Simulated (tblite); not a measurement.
**singlet CF+ at 3 levels**

We compute a comparison of 3 runs (GFN1-xTB, GFN2-xTB, IPEA1-xTB) of singlet CF+. Input form: an ASE script.

The calculation is run with tblite 0.8.0.

13 further runs of the same task are left out: 13 set aside as unsound or not needed.

### 1 The molecule

CF+ has 2 atoms, charge +1, and is taken as a singlet. SMILES of the parent species: `[C]F`. Geometry: relaxed at PBE0-D4/def2-TZVP. That shape belongs to the parent species and isn't relaxed for this state.

Bond lengths: C1–F2 1.268 Å.

### 2 Energy and forces at GFN1-xTB (run 1)

xtb_job.py reads:

```python
# GFN1-xTB energy and gradient with ASE
import json
import numpy as np
from ase import Atoms
from ase.units import Bohr
from tblite.ase import TBLite
from ase.units import kcal, mol as mol_
from ase.units import Debye

atoms = Atoms(["C", "F"], positions=Bohr * np.array([
    [0.000000, 0.000000, 0.005820],
    [0.000000, 0.000000, 2.402447],
]))
start = atoms.get_positions()

atoms.calc = TBLite(
    method="GFN1-xTB",
    charge=1,
    accuracy=0.1,
    spin_polarization=1.0,
    verbosity=0,
)
print(f"E: {atoms.get_potential_energy() / (kcal / mol_):.6f} kcal/mol")
print(f"Dipole: {np.linalg.norm(atoms.get_dipole_moment()) / Debye:.4f} D")
print("Charges:", np.round(atoms.get_charges(), 4))
print("Forces (eV/angstrom):")
for a, F in zip(atoms, atoms.get_forces()):
    print(f"{a.symbol:<2} {F[0]:11.6f} {F[1]:11.6f} {F[2]:11.6f}")
json.dump(dict(energy=atoms.get_potential_energy(), forces=atoms.get_forces().tolist(), dipole=atoms.get_dipole_moment().tolist(), charges=atoms.get_charges().tolist(),
               symbols=atoms.get_chemical_symbols(), start=start.tolist(), final=atoms.positions.tolist()), open("results.json", "w"))
```

The run is started by

```sh
python xtb_job.py
```

Output:

```text
E: -4051.816505 kcal/mol
Dipole: 2.2981 D
Charges: [0.8192 0.1808]
Forces (eV/angstrom):
C    -0.000000   -0.000000    6.872415
F    -0.000000   -0.000000   -6.872415
```

It took 0.18 s on 1 thread of Arm Neoverse V1, shared host.

### 3 Energy and forces at GFN2-xTB (run 2)

start.xyz reads:

```xyz
2

C      0.000000     0.000000     0.003080
F      0.000000     0.000000     1.271320
```

run.py reads:

```python
import json
import numpy as np
from ase.io import read
from tblite.ase import TBLite
from ase.units import Debye

atoms = read("start.xyz")
start = atoms.get_positions()

atoms.calc = TBLite(method="GFN2-xTB", charge=1, accuracy=0.1, spin_polarization=1.0)
print(f"E: {atoms.get_potential_energy():.6f} eV")
print(f"Dipole: {np.linalg.norm(atoms.get_dipole_moment()) / Debye:.4f} D")
for a, q in zip(atoms, atoms.get_charges()):
    print(f"{a.symbol}{a.index + 1} {q:+.4f}")
print("Forces (eV/angstrom):")
for a, F in zip(atoms, atoms.get_forces()):
    print(f"{a.symbol:<2} {F[0]:11.6f} {F[1]:11.6f} {F[2]:11.6f}")
json.dump(dict(energy=atoms.get_potential_energy(), forces=atoms.get_forces().tolist(), dipole=atoms.get_dipole_moment().tolist(), charges=atoms.get_charges().tolist(),
               symbols=atoms.get_chemical_symbols(), start=start.tolist(), final=atoms.positions.tolist()), open("results.json", "w"))
```

The run is started by

```sh
python run.py
```

Output:

```text
------------------------------------------------------------
  cycle        total energy    energy error   density error
------------------------------------------------------------
      1     -5.895422701574  -5.9150378E+00   3.3542807E-01
      2     -5.756579744622   1.3884296E-01   2.3774684E-01
      3     -5.895739410304  -1.3915967E-01   2.0453170E-01
      4     -6.027009581672  -1.3127017E-01   1.6139003E-02
      5     -6.027125879479  -1.1629781E-04   1.2415718E-02
      6     -6.026787492972   3.3838651E-04   7.8084031E-03
      7     -6.027115004261  -3.2751129E-04   1.5106891E-03
      8     -6.027128658276  -1.3654015E-05   3.3607132E-04
      9     -6.027129245898  -5.8762163E-07   1.1087093E-04
     10     -6.027129324662  -7.8763910E-08   5.0081329E-06
     11     -6.027129324801  -1.3959323E-10   1.9314645E-06
------------------------------------------------------------

 total:                                   0.001 sec
E: -164.006543 eV
Dipole: 4.0647 D
C1 +0.4810
F2 +0.5190
Forces (eV/angstrom):
C    -0.000000   -0.000000    8.966767
F     0.000000    0.000000   -8.966767
```

Run time: 0.66 s. Hardware: 1 thread of Arm Neoverse V1, shared host; peak memory 0.089 GiB.

### 4 Energy and forces at IPEA1-xTB (run 3)

input.xyz reads:

```xyz
2

C      0.000000     0.000000     0.003080
F      0.000000     0.000000     1.271320
```

run.py reads:

```python
# IPEA1-xTB energy and gradient with ASE
import json
import numpy as np
from ase.io import read
from tblite.ase import TBLite
from ase.units import Debye

system = read("input.xyz")
start = system.get_positions()

system.calc = TBLite(
    method="IPEA1-xTB",
    charge=1,
    accuracy=0.1,
    spin_polarization=1.0,
    verbosity=0,
)
print(f"Energy: {system.get_potential_energy():.6f} eV")
print(f"Dipole: {np.linalg.norm(system.get_dipole_moment()) / Debye:.4f} D")
for a, q in zip(system, system.get_charges()):
    print(f"{a.symbol}{a.index + 1} {q:+.4f}")
print("Forces (eV/angstrom):")
for a, F in zip(system, system.get_forces()):
    print(f"{a.symbol:<2} {F[0]:11.6f} {F[1]:11.6f} {F[2]:11.6f}")
json.dump(dict(energy=system.get_potential_energy(), forces=system.get_forces().tolist(), dipole=system.get_dipole_moment().tolist(), charges=system.get_charges().tolist(),
               symbols=system.get_chemical_symbols(), start=start.tolist(), final=system.positions.tolist()), open("results.json", "w"))
```

The run is started by

```sh
python run.py
```

Output:

```text
Energy: -188.515300 eV
Dipole: 3.1714 D
C1 +0.6079
F2 +0.3921
Forces (eV/angstrom):
C     0.000000   -0.000000   10.740927
F    -0.000000    0.000000  -10.740927
```

It took 0.71 s on 1 thread of Arm Neoverse V1, shared host; peak memory 0.092 GiB.

### 5 All runs side by side

| run | level | energy (Eh) | largest force (eV/Å) | wall time |
| --- | --- | --- | --- | --- |
| 1 | GFN1-xTB | -6.456981 | 6.872 | 0.18 s |
| 2 | GFN2-xTB | -6.027129 | 8.967 | 0.66 s |
| 3 | IPEA1-xTB | -6.927810 | 10.741 | 0.71 s |

### 6 Outcome

```
                       quantity        value
            run 3: total energy  -6.92781 Eh
run 3: largest force on an atom  10.741 eV/Å
```

In words: Force-field and semi-empirical energies have zeros of their own, so their totals don't compare. All runs together took 1.6 s, the longest 0.71 s.
